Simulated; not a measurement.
Harmonic frequencies (cm⁻¹) at PBE0-D4/def2-TZVP from the program: 80, 197, 353, 363, 553, 613, 880, 891, 957, 1007, 1054, 1091, 1155, 1258, 1347, 1406, 1480, 1497, 2077, 3054, 3117, 3147, 3163, 3227.

Each molecule was computed in one conformer, which needn't be the lowest.

(1) Which molecule is it?
A. `C=C1CC1F`
B. `CC1=C(F)C1`
C. `C=C=CCF`
D. `C=CC(=C)F`

## Answers

(1) C.

Wall times of runs on species here: PBE0-D4/def2-TZVP vibrational analysis (4 runs), 92 s to 4.7 min each. They ran on 2 to 4 threads of Arm Neoverse V1 or Intel Xeon Platinum 8259CL (where recorded). Some shared hosts; development build.
